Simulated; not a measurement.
System: NH (charge 0, singlet). SMILES: [NH]
The singlet is an excited state, run here with a closed-shell restricted reference. The ground state of NH is the triplet, whose electron affinity is much smaller than the values below.
Geometry: optimised at B3LYP-D3(BJ)/def2-TZVP.

Quantity: vertical electron affinity (to the doublet state of charge -1; a negative value means that the extra electron is unbound and the number depends on the basis; each state is the SCF solution reached for its spin; for the singlet the Hartree-Fock reference is unstable and T1 is 0.007), in eV. Frozen core in correlated methods unless marked; unrestricted references for open shells; no spin-orbit coupling. Non-relativistic. Only the aug- sets hold the full diffuse shells that anions need, so the other rows hang on the basis. Basis-set limits of correlation are two-point, X^-3; Hartree-Fock from the larger set. The bracket is a focal-point correction in the basis named.

```csv
level,program,vertical electron affinity (eV)
HF/def2-SVPD,unnamed code,1.06
HF/def2-TZVPPD,unnamed code,1.23
B2PLYP/def2-TZVPD,unnamed code,2.27
"MP2/CBS(def2-TZVPPD,def2-QZVPPD)",unnamed code,2.47
"RI-MP2/CBS(def2-TZVPPD,def2-QZVPPD)+[CCSD(T)-MP2]/def2-QZVPPD",unnamed code,2.02
"CCSD(T)/CBS(def2-TZVPPD,def2-QZVPPD)",unnamed code,2.04
"CCSD(T)/CBS(aug-cc-pVTZ,aug-cc-pVQZ)",unnamed code,2.18
```
